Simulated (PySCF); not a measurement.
Gas-phase reaction: 4 CCl + 3 C2H6 ⇌ 2 t-C2H2Cl2 + 2 C3H7 (i-propyl)

Method: PySCF energies plus ideal-gas RRHO corrections (1 bar). † marks an energy on the PBE0/def2-TZVP geometry and frequencies; other levels use their own. MP2 and CCSD(T) freeze the core. 6-31G* has spherical d functions here. Open shells (unrestricted): CCl (multiplicity 2), C3H7 (i-propyl) (multiplicity 2); the rest are closed-shell singlets. Spin-orbit splitting is ignored; it lowers the true energy and changes the entropy of CCl. B3LYP is the form with VWN-RPA correlation. MP2 isn't extrapolated to the basis-set limit. CCSD(T) isn't extrapolated to the basis-set limit.

```tsv
level	ΔH°(298 K), kJ
B3LYP/6-31G*	-1290
CCSD(T)/def2-SVP†	-1289
MP2/def2-SVP†	-1401
PBE/def2-SVP	___
PBE/def2-TZVP†	-1322
PBE0/def2-SVP†	___
PBE0/def2-TZVP	___
r2SCAN/def2-TZVP†	___
LDA/def2-TZVP†	-1548
ωB97M-V/def2-TZVP†	-1301
ωB97X-V/def2-TZVP†	-1301
```

Q: Fill in the missing entries.

A: 
- PBE/def2-SVP, ΔH°(298 K), kJ: -1385
- PBE0/def2-SVP†, ΔH°(298 K), kJ: -1401
- PBE0/def2-TZVP, ΔH°(298 K), kJ: -1341
- r2SCAN/def2-TZVP†, ΔH°(298 K), kJ: -1327
